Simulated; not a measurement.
How far each method lies from RCCSDT(Q) for HGe–GeH, triplet

Geometry: a point of a stretch scan, not a stationary point.

```yaml
atoms:
  - { symbol: Ge, position_ang: [0.0000, -0.0752, 1.1979] }
  - { symbol: Ge, position_ang: [0.0000, 0.0498, -1.2055] }
  - { symbol: H, position_ang: [0.0000, 3.2907, 2.2038] }
  - { symbol: H, position_ang: [0.0000, -1.4651, -1.6582] }
```

Basis cc-pVDZ. Only valence electrons are correlated (noble-gas cores and the filled d shells of p-block atoms frozen), which leaves 10 electrons in 36 orbitals. R marks a restricted (for open shells ROHF) determinant. Active spaces: valence = (10e, 10o) chosen from the atoms' valence shells. No spin–orbit coupling is included, and no scalar relativity.

Full CI isn't at hand for all of this; RCCSDT(Q) serves as the reference, and is uncertain by about the last step of the cluster series.

For open shells CISD is restricted-active-space CI with the open shells as a complete middle space.

```
UHF ⟨S²⟩                            : 2.651
⟨S²⟩ of the determinant under UCCSD : 2.372
T1 diagnostic (RCCSD)               : 0.0488
largest doubles amplitude (RCCSD)   : 0.082
```

From what is known of these methods and the diagnostics, rank them by the size of their error in total energy against RCCSDT(Q) in cc-pVDZ, smallest first (an estimate: the text doesn't fix the numbers).
A. RHF
B. MRCISD (valence space)
C. RCCSDT
D. BCCD(T)
E. RMP2

C (21 meV), D (78 meV), B (214 meV), E (1268 meV), A (4975 meV).

All errors are against RCCSDT(Q) in cc-pVDZ. Within each family the higher level lies nearer, as is usual though not guaranteed.

Natural occupations of CASSCF (valence space) about the gap: 1.983 1.965 1.946 1.896 1.001 0.974 0.110 0.059 0.036 0.029; effectively unpaired electrons, Σ n²(2−n)², 2.12.

Cost: 19 timed runs behind this (inputs of 4 atoms) needed 9.5 s to 3.4 min of wall time each (median 24 s), on one thread of Intel Xeon Platinum 8259CL. Among them: BCCD(T)/cc-pVDZ, 76 s; CCSD(T)/cc-pVDZ (2 runs), 91 s to 1.9 min each; CCSDT(Q)/cc-pVDZ (2 runs), 1.9 to 3.4 min each. Launch command: `dft run in.yaml --threads 1 --pin off --events-out ev --progress --plain --max-ram 2393MiB`. This isn't a like-for-like benchmark. The hosts were shared, and the program was a development build.
